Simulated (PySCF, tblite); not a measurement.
# CH₂S− (doublet): changes of charge, part 2 of 3

tblite 0.8.0 and PySCF 2.14.0. Atoms count from 0. The steps go on from the part before.

### 13 Single point (CH₂S, C=S): wB97X-D3(BJ)/ma-def2-TZVP

Geometry: PBE0-D3(BJ)/ma-def2-SVP.

What the job is given:

```
{"job": {"kind": "sp", "xc": "wB97X", "basis": "ma-def2-TZVP", "d3": "d3bj", "grid": 2}, "charge": 0, "multiplicity": 1}
C     -0.098999     0.009012    -0.023959
S      1.508454    -0.051249    -0.013755
H     -0.650203     0.961360     0.003178
H     -0.719452    -0.899501    -0.058535
```

Output:

```text
coarse grid: 3952 points
cycle   1  E = -437.4699316295  dE =  7.802e-02  |g| = 3.572e-01  |ddm| = 1.410e+00
cycle   2  E = -437.4617163195  dE =  8.215e-03  |g| = 4.729e-01  |ddm| = 6.207e-01
cycle   3  E = -437.5158047682  dE = -5.409e-02  |g| = 3.646e-02  |ddm| = 2.965e-01
cycle   4  E = -437.5163199563  dE = -5.152e-04  |g| = 9.741e-03  |ddm| = 5.710e-02
cycle   5  E = -437.5163903127  dE = -7.036e-05  |g| = 3.858e-03  |ddm| = 2.363e-02
cycle   6  E = -437.5164002245  dE = -9.912e-06  |g| = 1.536e-03  |ddm| = 1.107e-02
final grid: 33704 points
cycle   7  E = -437.5167745362  dE = -1.132e-05  |g| = 3.076e-03  |ddm| = 1.345e-02
cycle   8  E = -437.5167742873  dE =  2.489e-07  |g| = 3.658e-03  |ddm| = 3.692e-03
cycle   9  E = -437.5167773911  dE = -3.104e-06  |g| = 2.585e-04  |ddm| = 2.303e-03
cycle  10  E = -437.5167774483  dE = -5.717e-08  |g| = 1.011e-04  |ddm| = 7.122e-04
cycle  11  E = -437.5167774561  dE = -7.784e-09  |g| = 2.163e-05  |ddm| = 3.027e-04
converged SCF energy = -437.5167774561
```

It took 0.65 s on 1 thread of Arm Neoverse V2, shared host.

### 14 Single point (CH₂S (triplet)): wB97X-D3(BJ)/ma-def2-TZVP

Geometry: PBE0-D3(BJ)/ma-def2-SVP, that of another charge or spin state.

What the job is given:

```
{"job": {"kind": "sp", "xc": "wB97X", "basis": "ma-def2-TZVP", "d3": "d3bj", "grid": 2}, "charge": 0, "multiplicity": 3}
C     -0.134305     0.007433    -0.014755
S      1.578194    -0.051895     0.008676
H     -0.680314     0.961857    -0.001262
H     -0.744523    -0.907025    -0.040139
```

Output:

```text
coarse grid: 3952 points
cycle   1  E = -437.4348043508  dE = -3.890e-02  |g| = 1.253e-01  |ddm| = 1.075e+00
cycle   2  E = -437.4479450511  dE = -1.314e-02  |g| = 6.969e-02  |ddm| = 1.550e-01
cycle   3  E = -437.4511247988  dE = -3.180e-03  |g| = 3.344e-02  |ddm| = 7.067e-02
cycle   4  E = -437.4522120692  dE = -1.087e-03  |g| = 1.016e-02  |ddm| = 3.175e-02
cycle   5  E = -437.4524702545  dE = -2.582e-04  |g| = 3.749e-03  |ddm| = 1.941e-02
cycle   6  E = -437.4525150391  dE = -4.478e-05  |g| = 1.311e-03  |ddm| = 8.591e-03
cycle   7  E = -437.4525210156  dE = -5.976e-06  |g| = 5.558e-04  |ddm| = 3.570e-03
final grid: 33704 points
cycle   8  E = -437.4536041093  dE = -1.069e-05  |g| = 1.251e-03  |ddm| = 7.147e-03
cycle   9  E = -437.4536047780  dE = -6.687e-07  |g| = 9.287e-04  |ddm| = 1.430e-03
cycle  10  E = -437.4536052574  dE = -4.794e-07  |g| = 2.329e-04  |ddm| = 6.533e-04
cycle  11  E = -437.4536053787  dE = -1.213e-07  |g| = 9.459e-05  |ddm| = 4.503e-04
cycle  12  E = -437.4536054095  dE = -3.073e-08  |g| = 4.187e-05  |ddm| = 2.695e-04
cycle  13  E = -437.4536054142  dE = -4.698e-09  |g| = 1.155e-05  |ddm| = 1.141e-04
converged SCF energy = -437.4536054142
```

It took 1.4 s on 1 thread of Arm Neoverse V2, shared host.

### 15 Changes of charge: wB97X-D3(BJ)/ma-def2-TZVP

This step combines the energies above: geometries from PBE0-D3(BJ)/ma-def2-SVP, zero-point and thermal terms from PBE0-D3(BJ)/ma-def2-SVP.

What the job is given:

```
{"job": {"kind": "rx", "dirs": [1], "geom": {"xc": "PBE0", "basis": "ma-def2-SVP", "d3": "d3bj", "grid": 1}, "hess": 1, "level": {"xc": "wB97X", "basis": "ma-def2-TZVP", "d3": "d3bj"}}, "charge": -1, "multiplicity": 2}
C     -0.134305     0.007433    -0.014755
S      1.578194    -0.051895     0.008676
H     -0.680314     0.961857    -0.001262
H     -0.744523    -0.907025    -0.040139
```

Output (the driver's rows laid out field by field):

```text
ionisation and electron attachment, wB97X-D3(BJ)/ma-def2-TZVP // PBE0-D3(BJ)/ma-def2-SVP

row 1
  change                  oxidation
  charge                  0
  multiplicity            1
  vertical_ev             0.8426
  vertical_s2             0.0
  formula                 CH2S
  smiles                  C=S
  kept                    yes
  pieces                  1
  point_group             C2v
  adiabatic_electronic_ev 0.5825
  adiabatic_ev            0.6538
  free_energy_ev          0.6818
  s2                      0.0
  bonds_moved             0 1 1.714 1.609
  charge_moved            1 S 0.575; 0 C 0.285
  vertical_back_ev        0.4361
  relaxation_parent_ev    0.1464
  relaxation_ion_ev       0.2601
  reorganisation_ev       0.4065

row 2
  change                  oxidation
  charge                  0
  multiplicity            3
  vertical_ev             2.3015
  vertical_s2             2.009
  not_relaxed             yes
```

Wall time 26 s (1 thread of Arm Neoverse V2, shared host).

Energy taken up on oxidation, or given off on reduction (eV; adiabatic with zero-point energy):

```tsv
change	product	vertical	adiabatic	free energy	reorganisation	⟨S²⟩
oxidation (multiplicity 1)	C=S	0.84	0.65	0.68	0.41	0.00
oxidation (multiplicity 3)	–	2.30	–	–	–	–
```

On oxidation to multiplicity 1 charge changes most on S1 (+0.57 e), C0 (+0.28 e); the bond C0–S1 goes from 1.714 to 1.609 Å.

### 16 Single point (CH2S− (doublet)): wavefunction

Geometry: PBE0-D3(BJ)/ma-def2-SVP.

What the job is given:

```
{"job": {"kind": "sp", "xc": "CCSD(T)", "basis": "jun-cc-pV(T+d)Z", "grid": 2}, "charge": -1, "multiplicity": 2}
C     -0.134305     0.007433    -0.014755
S      1.578194    -0.051895     0.008676
H     -0.680314     0.961857    -0.001262
H     -0.744523    -0.907025    -0.040139
```

Level: wavefunction single point, frozen core, gas phase.

Output:

```text
final grid: 33704 points
cycle   1  E = -436.5121955330  dE = -6.824e-02  |g| = 2.420e-01  |ddm| = 9.847e-01
cycle   2  E = -436.5523174800  dE = -4.012e-02  |g| = 1.290e-01  |ddm| = 3.599e-01
cycle   3  E = -436.5615828005  dE = -9.265e-03  |g| = 3.141e-02  |ddm| = 1.040e-01
cycle   4  E = -436.5629217546  dE = -1.339e-03  |g| = 1.432e-02  |ddm| = 5.321e-02
cycle   5  E = -436.5632130760  dE = -2.913e-04  |g| = 7.725e-03  |ddm| = 2.102e-02
cycle   6  E = -436.5633595593  dE = -1.465e-04  |g| = 4.076e-03  |ddm| = 2.279e-02
cycle   7  E = -436.5634204301  dE = -6.087e-05  |g| = 1.878e-03  |ddm| = 1.689e-02
cycle   8  E = -436.5634357851  dE = -1.535e-05  |g| = 7.524e-04  |ddm| = 7.872e-03
cycle   9  E = -436.5634382212  dE = -2.436e-06  |g| = 3.383e-04  |ddm| = 2.914e-03
cycle  10  E = -436.5634387984  dE = -5.772e-07  |g| = 1.706e-04  |ddm| = 1.696e-03
cycle  11  E = -436.5634389505  dE = -1.522e-07  |g| = 5.658e-05  |ddm| = 1.002e-03
cycle  12  E = -436.5634389605  dE = -1.000e-08  |g| = 2.441e-05  |ddm| = 1.881e-04
cycle  13  E = -436.5634389620  dE = -1.437e-09  |g| = 1.003e-05  |ddm| = 7.361e-05
converged SCF energy = -436.5634389620
E(HF, exact integrals) = -436.5634833367
E(MP2) = -436.9060138024
E(CCSD) = -436.9341834756
E(CCSD(T)) = -436.9523262973
T1 diagnostic = 0.0371
```

Wall time 2.6 min (1 thread of Arm Neoverse V2, shared host); peak memory 6.5 GiB.

### 17 Single point (CH2S): wavefunction

Geometry: PBE0-D3(BJ)/ma-def2-SVP, that of another charge or spin state.

What the job is given:

```
{"job": {"kind": "sp", "xc": "CCSD(T)", "basis": "jun-cc-pV(T+d)Z", "grid": 2}, "charge": 0, "multiplicity": 1}
C     -0.134305     0.007433    -0.014755
S      1.578194    -0.051895     0.008676
H     -0.680314     0.961857    -0.001262
H     -0.744523    -0.907025    -0.040139
```

Method: wavefunction single point, frozen core, gas phase.

Output:

```text
final grid: 33704 points
cycle   1  E = -436.4642831645  dE = -2.033e-02  |g| = 4.784e-01  |ddm| = 1.241e+00
cycle   2  E = -436.4973803153  dE = -3.310e-02  |g| = 4.414e-01  |ddm| = 5.742e-01
cycle   3  E = -436.5468098570  dE = -4.943e-02  |g| = 3.960e-02  |ddm| = 2.446e-01
cycle   4  E = -436.5477892739  dE = -9.794e-04  |g| = 9.943e-03  |ddm| = 5.439e-02
cycle   5  E = -436.5478739548  dE = -8.468e-05  |g| = 3.545e-03  |ddm| = 1.436e-02
cycle   6  E = -436.5478863579  dE = -1.240e-05  |g| = 1.967e-03  |ddm| = 5.581e-03
cycle   7  E = -436.5478898664  dE = -3.509e-06  |g| = 7.252e-04  |ddm| = 3.574e-03
cycle   8  E = -436.5478904995  dE = -6.330e-07  |g| = 2.375e-04  |ddm| = 1.656e-03
cycle   9  E = -436.5478905740  dE = -7.459e-08  |g| = 3.821e-05  |ddm| = 7.187e-04
cycle  10  E = -436.5478905756  dE = -1.565e-09  |g| = 7.924e-06  |ddm| = 1.039e-04
converged SCF energy = -436.5478905756
E(HF, exact integrals) = -436.5479276900
E(MP2) = -436.8886691193
E(CCSD) = -436.9137778920
E(CCSD(T)) = -436.9342148702
T1 diagnostic = 0.0228
```

Wall time 24 s (1 thread of Arm Neoverse V2, shared host); peak memory 1.1 GiB.

### 18 Single point (CH2S− (doublet)): wavefunction

Geometry: PBE0-D3(BJ)/ma-def2-SVP, that of another charge or spin state.

What the job is given:

```
{"job": {"kind": "sp", "xc": "CCSD(T)", "basis": "jun-cc-pV(T+d)Z", "grid": 2}, "charge": -1, "multiplicity": 2}
C     -0.098999     0.009012    -0.023959
S      1.508454    -0.051249    -0.013755
H     -0.650203     0.961360     0.003178
H     -0.719452    -0.899501    -0.058535
```

Level: wavefunction single point, frozen core, gas phase.

Output:

```text
final grid: 33704 points
cycle   1  E = -436.5098889948  dE =  1.146e-01  |g| = 2.293e-01  |ddm| = 1.031e+00
cycle   2  E = -436.5480454156  dE = -3.816e-02  |g| = 1.120e-01  |ddm| = 3.852e-01
cycle   3  E = -436.5549395994  dE = -6.894e-03  |g| = 2.831e-02  |ddm| = 1.020e-01
cycle   4  E = -436.5560005804  dE = -1.061e-03  |g| = 1.154e-02  |ddm| = 5.281e-02
cycle   5  E = -436.5561807253  dE = -1.801e-04  |g| = 6.158e-03  |ddm| = 2.037e-02
cycle   6  E = -436.5562547593  dE = -7.403e-05  |g| = 3.174e-03  |ddm| = 2.084e-02
cycle   7  E = -436.5562848186  dE = -3.006e-05  |g| = 1.438e-03  |ddm| = 1.628e-02
cycle   8  E = -436.5562927900  dE = -7.971e-06  |g| = 5.678e-04  |ddm| = 8.300e-03
cycle   9  E = -436.5562940702  dE = -1.280e-06  |g| = 2.594e-04  |ddm| = 2.027e-03
cycle  10  E = -436.5562943967  dE = -3.265e-07  |g| = 1.399e-04  |ddm| = 1.188e-03
cycle  11  E = -436.5562945010  dE = -1.043e-07  |g| = 4.686e-05  |ddm| = 8.389e-04
cycle  12  E = -436.5562945092  dE = -8.172e-09  |g| = 1.858e-05  |ddm| = 1.835e-04
converged SCF energy = -436.5562945092
E(HF, exact integrals) = -436.5563438877
E(MP2) = -436.9013391171
E(CCSD) = -436.9277025279
E(CCSD(T)) = -436.9455277880
T1 diagnostic = 0.0306
```

Run time: 2.6 min. Hardware: 1 thread of Arm Neoverse V2, shared host; peak memory 6.5 GiB.

### 19 Single point (CH2S, C=S): wavefunction

Geometry: PBE0-D3(BJ)/ma-def2-SVP.

What the job is given:

```
{"job": {"kind": "sp", "xc": "CCSD(T)", "basis": "jun-cc-pV(T+d)Z", "grid": 2}, "charge": 0, "multiplicity": 1}
C     -0.098999     0.009012    -0.023959
S      1.508454    -0.051249    -0.013755
H     -0.650203     0.961360     0.003178
H     -0.719452    -0.899501    -0.058535
```

Method: wavefunction single point, frozen core, gas phase.

Output:

```text
final grid: 33704 points
cycle   1  E = -436.4955580162  dE =  1.289e-01  |g| = 4.198e-01  |ddm| = 1.276e+00
cycle   2  E = -436.5292034022  dE = -3.365e-02  |g| = 3.459e-01  |ddm| = 4.772e-01
cycle   3  E = -436.5580887538  dE = -2.889e-02  |g| = 3.602e-02  |ddm| = 1.942e-01
cycle   4  E = -436.5589456727  dE = -8.569e-04  |g| = 9.060e-03  |ddm| = 5.148e-02
cycle   5  E = -436.5590302133  dE = -8.454e-05  |g| = 3.722e-03  |ddm| = 1.482e-02
cycle   6  E = -436.5590439758  dE = -1.376e-05  |g| = 1.611e-03  |ddm| = 6.671e-03
cycle   7  E = -436.5590463394  dE = -2.364e-06  |g| = 4.657e-04  |ddm| = 3.219e-03
cycle   8  E = -436.5590465603  dE = -2.209e-07  |g| = 1.483e-04  |ddm| = 9.448e-04
cycle   9  E = -436.5590465837  dE = -2.345e-08  |g| = 2.191e-05  |ddm| = 3.812e-04
cycle  10  E = -436.5590465841  dE = -4.313e-10  |g| = 3.945e-06  |ddm| = 4.799e-05
converged SCF energy = -436.5590465841
E(HF, exact integrals) = -436.5590860943
E(MP2) = -436.8958776059
E(CCSD) = -436.9210587581
E(CCSD(T)) = -436.9398499799
T1 diagnostic = 0.0170
```

Wall time 24 s (1 thread of Arm Neoverse V2, shared host); peak memory 1.1 GiB.

### 20 Single point (CH2S (triplet)): wavefunction

Geometry: PBE0-D3(BJ)/ma-def2-SVP, that of another charge or spin state.

What the job is given:

```
{"job": {"kind": "sp", "xc": "CCSD(T)", "basis": "jun-cc-pV(T+d)Z", "grid": 2}, "charge": 0, "multiplicity": 3}
C     -0.134305     0.007433    -0.014755
S      1.578194    -0.051895     0.008676
H     -0.680314     0.961857    -0.001262
H     -0.744523    -0.907025    -0.040139
```

Level: wavefunction single point, frozen core, gas phase.

Output:

```text
final grid: 33704 points
cycle   1  E = -436.4695173811  dE = -2.556e-02  |g| = 2.103e-01  |ddm| = 1.012e+00
cycle   2  E = -436.5115981632  dE = -4.208e-02  |g| = 1.151e-01  |ddm| = 2.433e-01
cycle   3  E = -436.5218251736  dE = -1.023e-02  |g| = 4.815e-02  |ddm| = 8.720e-02
cycle   4  E = -436.5258151465  dE = -3.990e-03  |g| = 1.835e-02  |ddm| = 6.980e-02
cycle   5  E = -436.5266303867  dE = -8.152e-04  |g| = 9.281e-03  |ddm| = 3.120e-02
cycle   6  E = -436.5268890393  dE = -2.587e-04  |g| = 4.099e-03  |ddm| = 2.139e-02
cycle   7  E = -436.5269456202  dE = -5.658e-05  |g| = 1.392e-03  |ddm| = 1.257e-02
cycle   8  E = -436.5269504453  dE = -4.825e-06  |g| = 3.523e-04  |ddm| = 3.966e-03
cycle   9  E = -436.5269507170  dE = -2.717e-07  |g| = 1.048e-04  |ddm| = 8.523e-04
cycle  10  E = -436.5269507414  dE = -2.441e-08  |g| = 3.855e-05  |ddm| = 2.225e-04
cycle  11  E = -436.5269507452  dE = -3.810e-09  |g| = 1.788e-05  |ddm| = 8.426e-05
converged SCF energy = -436.5269507452
E(HF, exact integrals) = -436.5269922250
E(MP2) = -436.8216809349
E(CCSD) = -436.8572213110
E(CCSD(T)) = -436.8716470923
T1 diagnostic = 0.0360
```

Wall time 2.3 min (1 thread of Arm Neoverse V2, shared host); peak memory 6.6 GiB.

### 21 Changes of charge: CCSD(T)/jun-cc-pV(T+d)Z

This step combines the energies above: geometries from PBE0-D3(BJ)/ma-def2-SVP, zero-point and thermal terms from PBE0-D3(BJ)/ma-def2-SVP.

What the job is given:

```
{"job": {"kind": "rx", "dirs": [1], "geom": {"xc": "PBE0", "basis": "ma-def2-SVP", "d3": "d3bj", "grid": 1}, "hess": 1, "level": {"xc": "CCSD(T)", "basis": "jun-cc-pV(T+d)Z"}}, "charge": -1, "multiplicity": 2}
C     -0.134305     0.007433    -0.014755
S      1.578194    -0.051895     0.008676
H     -0.680314     0.961857    -0.001262
H     -0.744523    -0.907025    -0.040139
```

Output (the driver's rows laid out field by field):

```text
ionisation and electron attachment, CCSD(T)/jun-cc-pV(T+d)Z // PBE0-D3(BJ)/ma-def2-SVP

row 1
  change                  oxidation
  charge                  0
  multiplicity            1
  vertical_ev             0.4928
  vertical_s2             0.0
  formula                 CH2S
  smiles                  C=S
  kept                    yes
  pieces                  1
  point_group             C2v
  adiabatic_electronic_ev 0.3395
  adiabatic_ev            0.4108
  free_energy_ev          0.4388
  s2                      0.0
  bonds_moved             0 1 1.714 1.609
  charge_moved            1 S 0.619; 0 C 0.234
  vertical_back_ev        0.1545
  relaxation_parent_ev    0.185
  relaxation_ion_ev       0.1533
  reorganisation_ev       0.3383

row 2
  change                  oxidation
  charge                  0
  multiplicity            3
  vertical_ev             2.1954
  vertical_s2             2.032
```

It took 8.3 min on 1 thread of Arm Neoverse V2, shared host; peak memory 6.6 GiB.

Energy taken up on oxidation, or given off on reduction (eV; adiabatic with zero-point energy):

```tsv
change	product	vertical	adiabatic	free energy	reorganisation	⟨S²⟩
oxidation (multiplicity 1)	C=S	0.49	0.41	0.44	0.34	0.00
oxidation (multiplicity 3)	–	2.20	–	–	–	–
```

On oxidation to multiplicity 1 charge changes most on S1 (+0.62 e), C0 (+0.23 e); the bond C0–S1 goes from 1.714 to 1.609 Å.

### 22 Single point (CH2S− (doublet)): wavefunction

Geometry: PBE0-D3(BJ)/ma-def2-SVP.

What the job is given:

```
{"job": {"kind": "sp", "xc": "MP2", "basis": "jun-cc-pV(T+d)Z", "grid": 2}, "charge": -1, "multiplicity": 2}
C     -0.134305     0.007433    -0.014755
S      1.578194    -0.051895     0.008676
H     -0.680314     0.961857    -0.001262
H     -0.744523    -0.907025    -0.040139
```

Method: wavefunction single point, frozen core, gas phase.

Output:

```text
final grid: 33704 points
cycle   1  E = -436.5121955330  dE = -6.824e-02  |g| = 2.420e-01  |ddm| = 9.847e-01
cycle   2  E = -436.5523174800  dE = -4.012e-02  |g| = 1.290e-01  |ddm| = 3.599e-01
cycle   3  E = -436.5615828005  dE = -9.265e-03  |g| = 3.141e-02  |ddm| = 1.040e-01
cycle   4  E = -436.5629217546  dE = -1.339e-03  |g| = 1.432e-02  |ddm| = 5.321e-02
cycle   5  E = -436.5632130760  dE = -2.913e-04  |g| = 7.725e-03  |ddm| = 2.102e-02
cycle   6  E = -436.5633595593  dE = -1.465e-04  |g| = 4.076e-03  |ddm| = 2.279e-02
cycle   7  E = -436.5634204301  dE = -6.087e-05  |g| = 1.878e-03  |ddm| = 1.689e-02
cycle   8  E = -436.5634357851  dE = -1.535e-05  |g| = 7.524e-04  |ddm| = 7.872e-03
cycle   9  E = -436.5634382212  dE = -2.436e-06  |g| = 3.383e-04  |ddm| = 2.914e-03
cycle  10  E = -436.5634387984  dE = -5.772e-07  |g| = 1.706e-04  |ddm| = 1.696e-03
cycle  11  E = -436.5634389505  dE = -1.522e-07  |g| = 5.658e-05  |ddm| = 1.002e-03
cycle  12  E = -436.5634389605  dE = -1.000e-08  |g| = 2.441e-05  |ddm| = 1.881e-04
cycle  13  E = -436.5634389620  dE = -1.437e-09  |g| = 1.003e-05  |ddm| = 7.361e-05
converged SCF energy = -436.5634389620
E(HF, exact integrals) = -436.5634833367
E(MP2) = -436.9060139883
```

It took 3.6 s on 1 thread of Arm Neoverse V2, shared host; peak memory 0.49 GiB.

### 23 Single point (CH2S): wavefunction

Geometry: PBE0-D3(BJ)/ma-def2-SVP, that of another charge or spin state.

What the job is given:

```
{"job": {"kind": "sp", "xc": "MP2", "basis": "jun-cc-pV(T+d)Z", "grid": 2}, "charge": 0, "multiplicity": 1}
C     -0.134305     0.007433    -0.014755
S      1.578194    -0.051895     0.008676
H     -0.680314     0.961857    -0.001262
H     -0.744523    -0.907025    -0.040139
```

With the program's defaults for keys left out, this is: wavefunction single point, frozen core, gas phase.

Output:

```text
final grid: 33704 points
cycle   1  E = -436.4642831645  dE = -2.033e-02  |g| = 4.784e-01  |ddm| = 1.241e+00
cycle   2  E = -436.4973803153  dE = -3.310e-02  |g| = 4.414e-01  |ddm| = 5.742e-01
cycle   3  E = -436.5468098570  dE = -4.943e-02  |g| = 3.960e-02  |ddm| = 2.446e-01
cycle   4  E = -436.5477892739  dE = -9.794e-04  |g| = 9.943e-03  |ddm| = 5.439e-02
cycle   5  E = -436.5478739548  dE = -8.468e-05  |g| = 3.545e-03  |ddm| = 1.436e-02
cycle   6  E = -436.5478863579  dE = -1.240e-05  |g| = 1.967e-03  |ddm| = 5.581e-03
cycle   7  E = -436.5478898664  dE = -3.509e-06  |g| = 7.252e-04  |ddm| = 3.574e-03
cycle   8  E = -436.5478904995  dE = -6.330e-07  |g| = 2.375e-04  |ddm| = 1.656e-03
cycle   9  E = -436.5478905740  dE = -7.459e-08  |g| = 3.821e-05  |ddm| = 7.187e-04
cycle  10  E = -436.5478905756  dE = -1.565e-09  |g| = 7.924e-06  |ddm| = 1.039e-04
converged SCF energy = -436.5478905756
E(HF, exact integrals) = -436.5479276900
E(MP2) = -436.8886692186
```

Wall time 1.8 s (1 thread of Arm Neoverse V2, shared host); peak memory 0.49 GiB.

### 24 Single point (CH₂S− (doublet)): wavefunction

Geometry: PBE0-D3(BJ)/ma-def2-SVP, that of another charge or spin state.

What the job is given:

```
{"job": {"kind": "sp", "xc": "MP2", "basis": "jun-cc-pV(T+d)Z", "grid": 2}, "charge": -1, "multiplicity": 2}
C     -0.098999     0.009012    -0.023959
S      1.508454    -0.051249    -0.013755
H     -0.650203     0.961360     0.003178
H     -0.719452    -0.899501    -0.058535
```

Method: wavefunction single point, frozen core, gas phase.

Output:

```text
final grid: 33704 points
cycle   1  E = -436.5098889948  dE =  1.146e-01  |g| = 2.293e-01  |ddm| = 1.031e+00
cycle   2  E = -436.5480454156  dE = -3.816e-02  |g| = 1.120e-01  |ddm| = 3.852e-01
cycle   3  E = -436.5549395994  dE = -6.894e-03  |g| = 2.831e-02  |ddm| = 1.020e-01
cycle   4  E = -436.5560005804  dE = -1.061e-03  |g| = 1.154e-02  |ddm| = 5.281e-02
cycle   5  E = -436.5561807253  dE = -1.801e-04  |g| = 6.158e-03  |ddm| = 2.037e-02
cycle   6  E = -436.5562547593  dE = -7.403e-05  |g| = 3.174e-03  |ddm| = 2.084e-02
cycle   7  E = -436.5562848186  dE = -3.006e-05  |g| = 1.438e-03  |ddm| = 1.628e-02
cycle   8  E = -436.5562927900  dE = -7.971e-06  |g| = 5.678e-04  |ddm| = 8.300e-03
cycle   9  E = -436.5562940702  dE = -1.280e-06  |g| = 2.594e-04  |ddm| = 2.027e-03
cycle  10  E = -436.5562943967  dE = -3.265e-07  |g| = 1.399e-04  |ddm| = 1.188e-03
cycle  11  E = -436.5562945010  dE = -1.043e-07  |g| = 4.686e-05  |ddm| = 8.389e-04
cycle  12  E = -436.5562945092  dE = -8.172e-09  |g| = 1.858e-05  |ddm| = 1.835e-04
converged SCF energy = -436.5562945092
E(HF, exact integrals) = -436.5563438877
E(MP2) = -436.9013393361
```

It took 3.6 s on 1 thread of Arm Neoverse V2, shared host; peak memory 0.49 GiB.

### 25 Single point (CH2S, C=S): wavefunction

Geometry: PBE0-D3(BJ)/ma-def2-SVP.

What the job is given:

```
{"job": {"kind": "sp", "xc": "MP2", "basis": "jun-cc-pV(T+d)Z", "grid": 2}, "charge": 0, "multiplicity": 1}
C     -0.098999     0.009012    -0.023959
S      1.508454    -0.051249    -0.013755
H     -0.650203     0.961360     0.003178
H     -0.719452    -0.899501    -0.058535
```

Method: wavefunction single point, frozen core, gas phase.

Output:

```text
final grid: 33704 points
cycle   1  E = -436.4955580162  dE =  1.289e-01  |g| = 4.198e-01  |ddm| = 1.276e+00
cycle   2  E = -436.5292034022  dE = -3.365e-02  |g| = 3.459e-01  |ddm| = 4.772e-01
cycle   3  E = -436.5580887538  dE = -2.889e-02  |g| = 3.602e-02  |ddm| = 1.942e-01
cycle   4  E = -436.5589456727  dE = -8.569e-04  |g| = 9.060e-03  |ddm| = 5.148e-02
cycle   5  E = -436.5590302133  dE = -8.454e-05  |g| = 3.722e-03  |ddm| = 1.482e-02
cycle   6  E = -436.5590439758  dE = -1.376e-05  |g| = 1.611e-03  |ddm| = 6.671e-03
cycle   7  E = -436.5590463394  dE = -2.364e-06  |g| = 4.657e-04  |ddm| = 3.219e-03
cycle   8  E = -436.5590465603  dE = -2.209e-07  |g| = 1.483e-04  |ddm| = 9.448e-04
cycle   9  E = -436.5590465837  dE = -2.345e-08  |g| = 2.191e-05  |ddm| = 3.812e-04
cycle  10  E = -436.5590465841  dE = -4.313e-10  |g| = 3.945e-06  |ddm| = 4.799e-05
converged SCF energy = -436.5590465841
E(HF, exact integrals) = -436.5590860943
E(MP2) = -436.8958777369
```

Run time: 1.8 s. Hardware: 1 thread of Arm Neoverse V2, shared host; peak memory 0.49 GiB.

[end of part 2 of 3]
